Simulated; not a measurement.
Input for the program: R-CCSD(T)/aug-cc-pV(T+d)Z on H2S (SMILES S) with ghost functions, monomers drawn apart or pushed together. Files ending in .json are basis or fitting sets from the Basis Set Exchange.

Input:
```yaml
crystal:
  periodic: [false, false, false]
  atoms:
    - {symbol: S, position_ang: [1.90831060, -0.60694150, 5.65772430]}
    - {symbol: H, position_ang: [1.25449847, -0.51522053, 4.48309853]}
    - {symbol: H, position_ang: [0.82776985, -1.08476711, 6.29487589]}
basis:
  gaussian:
    orbitals: aug-cc-pV_T+d_Z.json
    ghost_atoms:
      - {symbol: S, position_ang: [-0.53155275, -0.17018157, -0.04665556]}
      - {symbol: H, position_ang: [0.13573610, 0.98160321, -0.22418310]}
      - {symbol: H, position_ang: [0.51172388, -0.91038140, -0.45542563]}
magnetization: {spin_polarized: false}
correlation: {method: ccsd_t, electrons: outside_noble_gas}
scf: {lower_state_search: off}
```

Output:

```
WARN dft: RAYON_NUM_THREADS=1 ignored (pool sized by the plan → 1); use --threads N
Functional definition: HF
these checks for a lower state are left out or cut short: stability, starts, cluster_reference, orbital_swaps, neighbouring_geometries, increment
integrals: 0.80 GiB planned
1128 factors; integrals over basis functions are off by at most 1.1e-3 eV
mean field: 0.41 GiB planned
mean field evaluation 1: about -10849.0281 eV, gradient 1.1e1 eV
mean field evaluation 2: about -10849.0297 eV, gradient 1.1e1 eV
mean field evaluation 4: about -10849.5936 eV, gradient 1.4e0 eV
mean field evaluation 8: about -10849.6085 eV, gradient 2.6e-5 eV
mean field -10849.60854413 eV, -398.7157598679 hartree, gradient 2.9e-6 eV, S^2 0.000000; 0 other end points of the search recorded, 0 dependent functions left out
5 core orbitals not correlated
reference -10849.60854413 eV, -398.7157598679 hartree; 4, 4 occupied and 193, 193 virtual orbitals, 1128 factors
second order -5.30968545 eV of doubles, -0.00000000 eV of singles
coupled cluster: 2.27 GiB planned
cycle   1  -5.78224717 eV  change   -4.7e-1 eV  update   5.0e-2
cycle   2  -5.95314122 eV  change   -1.7e-1 eV  update   1.6e-2
cycle   3  -5.96406129 eV  change   -1.1e-2 eV  update   4.3e-3
cycle   4  -5.96305808 eV  change    1.0e-3 eV  update   1.3e-3
cycle   5  -5.96259094 eV  change    4.7e-4 eV  update   3.1e-4
cycle   6  -5.96252772 eV  change    6.3e-5 eV  update   1.0e-4
cycle   7  -5.96253290 eV  change   -5.2e-6 eV  update   2.9e-5
cycle   8  -5.96253087 eV  change    2.0e-6 eV  update   9.2e-6
perturbative correction -0.23718174 eV, -0.0087162681 hartree
Total energy: -10855.80825673 eV, -398.9435951038 hartree
Checks for a lower state left out: stability, starts, cluster_reference, orbital_swaps, neighbouring_geometries, increment
```

The run converged.

Cost: around 27 core-seconds (rough).
